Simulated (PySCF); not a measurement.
# H2O: NMR shifts at several levels of theory, part 2 of 2

PySCF 2.14.0. Atoms count from 0. The steps go on from the part before.

### 8 Shielding tensors: wB97X/pcSseg-2

The job: settings as JSON, then the geometry in Å.

```
{"job": {"kind": "nmr", "xc": "wB97X", "basis": "pcSseg-2", "pop": false}, "charge": 0, "multiplicity": 1}
O      0.004291     0.378521    -0.002555
H     -0.768585    -0.189524    -0.011120
H      0.775774    -0.191535     0.001121
```

Level: GIAO wB97X/pcSseg-2 NMR shielding, non-relativistic, gas phase.

The program printed:

```text
coarse grid: 2328 points
cycle   1  E = -76.3813466137  dE = -7.700e-02  |g| = 6.169e-01  |ddm| = 9.361e-01
cycle   2  E = -76.3831473628  dE = -1.801e-03  |g| = 6.457e-01  |ddm| = 4.788e-01
cycle   3  E = -76.4488378326  dE = -6.569e-02  |g| = 2.867e-02  |ddm| = 2.229e-01
cycle   4  E = -76.4489688197  dE = -1.310e-04  |g| = 6.287e-03  |ddm| = 1.599e-02
cycle   5  E = -76.4489799174  dE = -1.110e-05  |g| = 1.050e-03  |ddm| = 8.051e-03
cycle   6  E = -76.4489803216  dE = -4.041e-07  |g| = 1.038e-04  |ddm| = 1.743e-03
final grid: 21952 points
cycle   7  E = -76.4436112227  dE = -2.269e-05  |g| = 4.727e-03  |ddm| = 8.471e-03
cycle   8  E = -76.4436111516  dE =  7.110e-08  |g| = 4.830e-03  |ddm| = 3.006e-03
cycle   9  E = -76.4436146647  dE = -3.513e-06  |g| = 1.428e-04  |ddm| = 1.616e-03
cycle  10  E = -76.4436146734  dE = -8.693e-09  |g| = 3.576e-05  |ddm| = 1.778e-04
cycle  11  E = -76.4436146740  dE = -5.897e-10  |g| = 6.970e-06  |ddm| = 5.758e-05
converged SCF energy = -76.4436146740

GIAO shielding tensors (ppm)
atom      isotropic    diamagn.    paramagn.     s11        s22        s33       span
  0 O      330.320     382.100     -51.780    303.308    323.492    364.160     60.852
  1 H       30.762      30.893      -0.131     23.478     24.782     44.026     20.548
  2 H       30.761      30.888      -0.127     23.477     24.782     44.024     20.547
```

Run time: 0.6 s. Hardware: 1 thread, shared host.

In short: σ O0 330.3, H1 30.76 ppm (means over like atoms).

### 9 Nuclear shieldings: X3LYP/pcSseg-2

The job: settings as JSON, then the geometry in Å.

```
{"job": {"kind": "nmr", "xc": "X3LYP", "basis": "pcSseg-2", "pop": false}, "charge": 0, "multiplicity": 1}
O      0.004291     0.378521    -0.002555
H     -0.768585    -0.189524    -0.011120
H      0.775774    -0.191535     0.001121
```

Method: GIAO X3LYP/pcSseg-2 NMR shielding, non-relativistic, gas phase.

The program printed:

```text
coarse grid: 2328 points
cycle   1  E = -76.3535919188  dE =  1.121e-02  |g| = 7.114e-01  |ddm| = 9.377e-01
cycle   2  E = -76.2078846827  dE =  1.457e-01  |g| = 1.142e+00  |ddm| = 7.872e-01
cycle   3  E = -76.4423047414  dE = -2.344e-01  |g| = 3.527e-02  |ddm| = 5.104e-01
cycle   4  E = -76.4425302143  dE = -2.255e-04  |g| = 6.467e-03  |ddm| = 1.532e-02
cycle   5  E = -76.4425356886  dE = -5.474e-06  |g| = 8.331e-04  |ddm| = 2.775e-03
final grid: 21952 points
cycle   6  E = -76.4380898012  dE = -2.458e-05  |g| = 1.638e-03  |ddm| = 7.074e-03
cycle   7  E = -76.4380895971  dE =  2.041e-07  |g| = 1.848e-03  |ddm| = 1.121e-03
cycle   8  E = -76.4380901290  dE = -5.319e-07  |g| = 3.648e-04  |ddm| = 8.056e-04
cycle   9  E = -76.4380901508  dE = -2.178e-08  |g| = 2.521e-05  |ddm| = 1.521e-04
cycle  10  E = -76.4380901509  dE = -9.648e-11  |g| = 3.203e-06  |ddm| = 1.133e-05
converged SCF energy = -76.4380901509

GIAO shielding tensors (ppm)
atom      isotropic    diamagn.    paramagn.     s11        s22        s33       span
  0 O      328.072     382.293     -54.221    300.490    323.786    359.940     59.449
  1 H       30.817      30.924      -0.107     23.596     24.933     43.921     20.325
  2 H       30.815      30.919      -0.103     23.595     24.932     43.919     20.323
```

Run time: 0.6 s. Hardware: 1 thread, shared host.

Key values: σ O0 328.1, H1 30.82 ppm (means over like atoms).

### 10 NMR shieldings: PW91/pcSseg-2

The job: settings as JSON, then the geometry in Å.

```
{"job": {"kind": "nmr", "xc": "PW91", "basis": "pcSseg-2", "pop": false}, "charge": 0, "multiplicity": 1}
O      0.004291     0.378521    -0.002555
H     -0.768585    -0.189524    -0.011120
H      0.775774    -0.191535     0.001121
```

With the program's defaults for keys left out, this is: GIAO PW91/pcSseg-2 NMR shielding, non-relativistic, gas phase.

The program printed:

```text
coarse grid: 2328 points
cycle   1  E = -76.3302458965  dE =  6.527e-02  |g| = 8.115e-01  |ddm| = 9.405e-01
cycle   2  E = -75.9250236954  dE =  4.052e-01  |g| = 1.643e+00  |ddm| = 1.136e+00
cycle   3  E = -76.4449662143  dE = -5.199e-01  |g| = 5.876e-02  |ddm| = 8.556e-01
cycle   4  E = -76.4456590572  dE = -6.928e-04  |g| = 1.072e-02  |ddm| = 3.250e-02
cycle   5  E = -76.4456759325  dE = -1.688e-05  |g| = 1.550e-03  |ddm| = 5.315e-03
cycle   6  E = -76.4456763903  dE = -4.578e-07  |g| = 5.285e-05  |ddm| = 8.724e-04
final grid: 21952 points
cycle   7  E = -76.4400503831  dE = -3.930e-05  |g| = 2.001e-03  |ddm| = 1.352e-02
cycle   8  E = -76.4400499044  dE =  4.787e-07  |g| = 2.498e-03  |ddm| = 1.558e-03
cycle   9  E = -76.4400508469  dE = -9.425e-07  |g| = 7.626e-04  |ddm| = 1.214e-03
cycle  10  E = -76.4400509407  dE = -9.379e-08  |g| = 3.006e-05  |ddm| = 3.085e-04
cycle  11  E = -76.4400509408  dE = -1.456e-10  |g| = 6.902e-06  |ddm| = 1.961e-05
converged SCF energy = -76.4400509408

GIAO shielding tensors (ppm)
atom      isotropic    diamagn.    paramagn.     s11        s22        s33       span
  0 O      329.274     382.692     -53.419    300.970    327.620    359.231     58.261
  1 H       31.015      31.007       0.008     23.857     25.229     43.958     20.102
  2 H       31.014      31.002       0.012     23.856     25.228     43.956     20.101
```

Wall time 0.7 s (1 thread, shared host).

In short: σ O0 329.3, H1 31.01 ppm (means over like atoms).

### 11 Shielding tensors: HF/pcSseg-3

The job: settings as JSON, then the geometry in Å.

```
{"job": {"kind": "nmr", "xc": "HF", "basis": "pcSseg-3", "pop": false}, "charge": 0, "multiplicity": 1}
O      0.004291     0.378521    -0.002555
H     -0.768585    -0.189524    -0.011120
H      0.775774    -0.191535     0.001121
```

Method: GIAO HF/pcSseg-3 NMR shielding, non-relativistic, gas phase.

The program printed:

```text
final grid: 21952 points
cycle   1  E = -76.0304036526  dE = -1.494e-01  |g| = 4.407e-01  |ddm| = 7.688e-01
cycle   2  E = -76.0557219248  dE = -2.532e-02  |g| = 2.621e-01  |ddm| = 2.523e-01
cycle   3  E = -76.0661605779  dE = -1.044e-02  |g| = 2.620e-02  |ddm| = 7.857e-02
cycle   4  E = -76.0663131133  dE = -1.525e-04  |g| = 5.877e-03  |ddm| = 1.402e-02
cycle   5  E = -76.0663270846  dE = -1.397e-05  |g| = 1.241e-03  |ddm| = 4.645e-03
cycle   6  E = -76.0663280157  dE = -9.310e-07  |g| = 2.392e-04  |ddm| = 1.264e-03
cycle   7  E = -76.0663280562  dE = -4.059e-08  |g| = 4.152e-05  |ddm| = 2.773e-04
cycle   8  E = -76.0663280574  dE = -1.116e-09  |g| = 5.721e-06  |ddm| = 4.104e-05
cycle   9  E = -76.0663280574  dE = -1.717e-11  |g| = 9.170e-07  |ddm| = 6.516e-06
converged SCF energy = -76.0663280574

GIAO shielding tensors (ppm)
atom      isotropic    diamagn.    paramagn.     s11        s22        s33       span
  0 O      326.567     385.670     -59.103    301.003    313.750    364.948     63.945
  1 H       30.203      29.510       0.693     22.641     23.870     44.099     21.459
  2 H       30.202      29.507       0.695     22.640     23.869     44.097     21.457
```

Run time: 0.7 s. Hardware: 1 thread, shared host.

Key values: σ O0 326.6, H1 30.20 ppm (means over like atoms).

### 12 NMR shieldings: LDA/pcSseg-3

The job: settings as JSON, then the geometry in Å.

```
{"job": {"kind": "nmr", "xc": "LDA", "basis": "pcSseg-3", "pop": false}, "charge": 0, "multiplicity": 1}
O      0.004291     0.378521    -0.002555
H     -0.768585    -0.189524    -0.011120
H      0.775774    -0.191535     0.001121
```

Method: GIAO LDA/pcSseg-3 NMR shielding, non-relativistic, gas phase.

The program printed:

```text
coarse grid: 2328 points
cycle   1  E = -75.8020427605  dE =  5.581e-02  |g| = 8.075e-01  |ddm| = 7.491e-01
cycle   2  E = -75.3099019019  dE =  4.921e-01  |g| = 1.779e+00  |ddm| = 7.982e-01
cycle   3  E = -75.9155465992  dE = -6.056e-01  |g| = 6.241e-02  |ddm| = 6.222e-01
cycle   4  E = -75.9164488602  dE = -9.023e-04  |g| = 1.337e-02  |ddm| = 3.257e-02
cycle   5  E = -75.9164750535  dE = -2.619e-05  |g| = 3.171e-03  |ddm| = 4.552e-03
cycle   6  E = -75.9164769260  dE = -1.873e-06  |g| = 1.518e-04  |ddm| = 1.097e-03
final grid: 21952 points
cycle   7  E = -75.9131194305  dE = -1.358e-04  |g| = 6.424e-03  |ddm| = 7.775e-02
cycle   8  E = -75.9131003260  dE =  1.910e-05  |g| = 1.248e-02  |ddm| = 4.916e-03
cycle   9  E = -75.9131255562  dE = -2.523e-05  |g| = 5.668e-04  |ddm| = 3.531e-03
cycle  10  E = -75.9131256051  dE = -4.891e-08  |g| = 5.455e-05  |ddm| = 1.716e-04
cycle  11  E = -75.9131256055  dE = -4.463e-10  |g| = 8.742e-06  |ddm| = 1.902e-05
converged SCF energy = -75.9131256055

GIAO shielding tensors (ppm)
atom      isotropic    diamagn.    paramagn.     s11        s22        s33       span
  0 O      332.682     385.860     -53.178    304.300    326.664    367.082     62.782
  1 H       30.443      30.367       0.075     23.121     24.328     43.879     20.759
  2 H       30.442      30.362       0.080     23.120     24.328     43.877     20.757
```

Run time: 1.5 s. Hardware: 1 thread, shared host.

In short: σ O0 332.7, H1 30.44 ppm (means over like atoms).

### 13 Nuclear shieldings: PBE/pcSseg-3

The job: settings as JSON, then the geometry in Å.

```
{"job": {"kind": "nmr", "xc": "PBE", "basis": "pcSseg-3", "pop": false}, "charge": 0, "multiplicity": 1}
O      0.004291     0.378521    -0.002555
H     -0.768585    -0.189524    -0.011120
H      0.775774    -0.191535     0.001121
```

Method: GIAO PBE/pcSseg-3 NMR shielding, non-relativistic, gas phase.

The program printed:

```text
coarse grid: 2328 points
cycle   1  E = -76.2816911169  dE =  5.897e-02  |g| = 7.916e-01  |ddm| = 7.518e-01
cycle   2  E = -75.8059925111  dE =  4.757e-01  |g| = 1.736e+00  |ddm| = 8.169e-01
cycle   3  E = -76.3914785259  dE = -5.855e-01  |g| = 6.229e-02  |ddm| = 6.422e-01
cycle   4  E = -76.3923420203  dE = -8.635e-04  |g| = 1.252e-02  |ddm| = 3.603e-02
cycle   5  E = -76.3923654766  dE = -2.346e-05  |g| = 2.663e-03  |ddm| = 4.123e-03
cycle   6  E = -76.3923668229  dE = -1.346e-06  |g| = 7.669e-05  |ddm| = 1.378e-03
final grid: 21952 points
cycle   7  E = -76.3881488529  dE = -1.551e-04  |g| = 3.232e-03  |ddm| = 8.928e-02
cycle   8  E = -76.3881478962  dE =  9.567e-07  |g| = 3.419e-03  |ddm| = 2.163e-03
cycle   9  E = -76.3881493708  dE = -1.475e-06  |g| = 1.568e-03  |ddm| = 1.423e-03
cycle  10  E = -76.3881497853  dE = -4.145e-07  |g| = 8.763e-05  |ddm| = 4.662e-04
cycle  11  E = -76.3881497863  dE = -9.734e-10  |g| = 1.293e-05  |ddm| = 2.250e-05
converged SCF energy = -76.3881497863

GIAO shielding tensors (ppm)
atom      isotropic    diamagn.    paramagn.     s11        s22        s33       span
  0 O      327.167     387.460     -60.292    297.384    321.823    362.295     64.911
  1 H       30.939      30.384       0.555     23.764     25.127     43.926     20.162
  2 H       30.938      30.379       0.559     23.763     25.127     43.924     20.161
```

Wall time 2 s (1 thread, shared host).

Key values: σ O0 327.2, H1 30.94 ppm (means over like atoms).

### 14 Side by side: NMR shifts

Isotropic shieldings (ppm), means over like atoms, with basis size and wall time:

| run | H1 | O0 | functions | time |
| --- | --- | --- | --- | --- |
| wB97X-D/pcSseg-2 | 30.80 | 328.3 | 64 | 0.6 s |
| LC-wPBE/pcSseg-2 | 30.69 | 334.0 | 64 | 0.8 s |
| HSE06/pcSseg-2 | 30.78 | 329.0 | 64 | 0.9 s |
| revPBE/pcSseg-2 | 31.18 | 327.9 | 64 | 0.7 s |
| OLYP/pcSseg-2 | 31.06 | 330.3 | 64 | 0.7 s |
| HCTH407/pcSseg-2 | 30.94 | 329.3 | 64 | 0.7 s |
| wB97X/pcSseg-2 | 30.76 | 330.3 | 64 | 0.6 s |
| X3LYP/pcSseg-2 | 30.82 | 328.1 | 64 | 0.6 s |
| PW91/pcSseg-2 | 31.01 | 329.3 | 64 | 0.7 s |
| HF/pcSseg-3 | 30.20 | 326.6 | 138 | 0.7 s |
| LDA/pcSseg-3 | 30.44 | 332.7 | 138 | 1.5 s |
| PBE/pcSseg-3 | 30.94 | 327.2 | 138 | 2 s |

### 15 Results

The summary covers parts 1 to 2.

| quantity | value |
| --- | --- |
| shieldings of H, O (wB97X-D/pcSseg-2, a mean where the table joins atoms) | H1 30.8, O0 328.3 ppm |
| range of the shielding of O0 | 326.6 to 334.0 ppm |

Single values in the summary come from the first run of each kind that ended normally (wB97X-D/pcSseg-2), which need not be the best level. At wB97X-D/pcSseg-2: The largest span, 62 ppm, is at O0, where the paramagnetic term is -55 ppm. In ppm, O0 moves most: its shielding spreads over 7.4 ppm, from 326.6 (HF/pcSseg-3) to 334.0 (LC-wPBE/pcSseg-2).
